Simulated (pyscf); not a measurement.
`[Cl][CH]([Cl])[Cl]` + `[SiH3]` [doublet] -> `[Cl]` [doublet] + `[SiH3][CH]([Cl])[Cl]`, a substitution at C (doublet surface; C–Cl broken, C–Si formed). Optimised with ωB97X-D3(BJ)/def2-SVP in PySCF. Energies in kcal/mol from the separated reactants.

Small-basis levels: PySCF, no dispersion term, spherical d functions. AM1 to PM7: differences of heats of formation from MOPAC, which are fitted to 298 K values and so differ in kind from electronic energies by zero-point and thermal terms. Open shells are spin-unrestricted. 

```
level                   barrier  reaction energy
----------------------  -------  ---------------
HF/STO-3G                   ___            -44.6
HF/3-21G                   40.7            -34.4
B3LYP/STO-3G               24.4            -34.0
B3LYP/3-21G                23.1            -19.5
B3LYP/6-311+G**             ___             -6.7
PBE/def2-SVP               24.0             -0.1
PM3                        10.2             -4.1
ωB97M-D3(BJ)/def2-TZVP      ___             -7.2
```

What belongs in the gaps?


- HF/STO-3G, barrier: 49.7
- B3LYP/6-311+G**, barrier: 32.6
- ωB97M-D3(BJ)/def2-TZVP, barrier: 31.0

Against the last row the barrier runs from -20.8 (PM3) to +18.6 kcal/mol (HF/STO-3G). ωB97M-D3(BJ)/def2-TZVP has limits of its own. On the product side the descent ends in what is likely a three-electron adduct, which functionals tend to overbind, 5.2 kcal/mol under the separated species and 43.5 kcal/mol under the saddle at ωB97X-D3(BJ)/def2-TZVP. The same reactants have a lower exit, to Cl–C•(Cl)–Cl + SiH₄ (barrier +13.0 kcal/mol at ωB97M-D3(BJ)/def2-TZVP, against +31.0 kcal/mol here). H₃Si–CH(Cl)–Cl lies 85.7 kcal/mol over its isomer H₃C–SiH(Cl)–Cl (electronic energy, ωB97M-D3(BJ)/def2-TZVP). One saddle was located; it need not be the lowest between these sides. The angle at the attacked C is 163°. Left out: the spin-orbit lowering of Cl.
